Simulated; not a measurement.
Equilibrium lattice constant a of hcp Pb (model structure) at several levels of theory

No measured value is used here.

| level (code) | value (Å) |
|---|---|
| LDA | 3.421 |
| PBE | (withheld) |
| PBEsol | (withheld) |
| PBE-D3(BJ) | 3.478 |
| PBE-D4 | 3.478 |
| rVV10 | 3.551 |
| r²SCAN | 3.496 |

Q: Complete the blanks.

A: 
- PBE, value (Å): 3.533
- PBEsol, value (Å): 3.459

Density-functional levels without +SOC have no spin–orbit coupling. PBE-D3(BJ), PBE-D4: a distance lies near a switch of the dispersion term, which can move the cell. The program's density-functional and Hartree–Fock values are scalar-relativistic unless marked +SOC, with PAW data made under PBE.

A model structure was made by putting elements into a prototype or built by hand; it is no filed structure, need not be a known phase, and can be a saddle point held by its symmetry.
